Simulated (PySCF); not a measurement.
A molecule has these computed properties:

- highest occupied level (B3LYP/def2-TZVPD, PySCF; gas phase, geometry PBE0-D3(BJ)/def2-TZVP): -8.64 eV
- highest occupied level (PBE/def2-TZVPD, PySCF; gas phase, geometry ωB97X-D3(BJ)/def2-TZVP): -7.43 eV
- highest occupied level (PBE/def2-TZVPD, PySCF; gas phase, geometry PBE0-D3(BJ)/def2-TZVP): -7.43 eV
- orbital gap (PBE/def2-TZVPD, PySCF; gas phase, geometry PBE0-D3(BJ)/def2-TZVP): 6.46 eV
- orbital gap (B3LYP/def2-TZVPD, PySCF; gas phase, geometry PBE0-D3(BJ)/def2-TZVP): 8.26 eV
- mean static polarisability (PBE/def2-TZVPD, PySCF; gas phase, geometry ωB97X-D3(BJ)/def2-TZVP): 23.3 bohr³
- dipole moment (PBE/def2-TZVPD, PySCF; gas phase, geometry ωB97X-D3(BJ)/def2-TZVP): 1.99 D
- mean static polarisability (PBE/def2-TZVPD, PySCF; gas phase, geometry PBE0-D3(BJ)/def2-TZVP): 23.3 bohr³
- dipole moment (B3LYP/def2-TZVPD, PySCF; gas phase, geometry PBE0-D3(BJ)/def2-TZVP): 2.09 D

### Question
Which substance is it?
A. BO+ (singlet cation of [B]=O)
B. CH3O+ (SMILES C=[OH+])
C. CHNO (SMILES N=C=O)
D. CHO2+ (SMILES O=C=[OH+])

### Answer
C, CHNO (SMILES N=C=O). The others differ: CHO2+ (SMILES O=C=[OH+]) has highest occupied level -19.30 eV (B3LYP/def2-TZVPD, PySCF; gas phase, geometry B3LYP-D3(BJ)/def2-TZVP) and orbital gap 8.16 eV (PBE/def2-TZVPD, PySCF); CH3O+ (SMILES C=[OH+]) has highest occupied level -18.33 eV (B3LYP/def2-TZVPD, PySCF; gas phase, geometry PBE-D3(BJ)/def2-TZVP) and orbital gap 5.45 eV (PBE/def2-TZVPD, PySCF; gas phase, geometry PBE-D3(BJ)/def2-TZVP); BO+ (singlet cation of [B]=O) has orbital gap 1.42 eV (PBE/def2-TZVPD, PySCF; gas phase, geometry r2SCAN-D4/def2-TZVPD) and orbital gap 3.25 eV (B3LYP/def2-TZVPD, PySCF; gas phase, geometry r2SCAN-D4/def2-TZVPD).
